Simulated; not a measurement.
**Ge in the β-tin structure (I4₁/amd; model structure like the known high-pressure phase, relaxed here at zero pressure): properties by level of theory**

```
level (code)         equilibrium lattice constant a (Å)  lattice parameter c (Å)
-------------------  ----------------------------------  -----------------------
LDA                                      5.086                    2.771
PBE-D3(BJ)                               5.141                    2.801
PBE-D4                                   5.141                    2.801
rVV10                                    5.290                    2.912
```

The program's density-functional and Hartree–Fock values are scalar-relativistic unless marked +SOC, with PAW data made under PBE.

Static lattice: no zero-point or thermal effects.

A model structure was made by putting elements into a prototype or built by hand; it is no filed structure, need not be a known phase, and can be a saddle point held by its symmetry.

The program is a first-principles code.
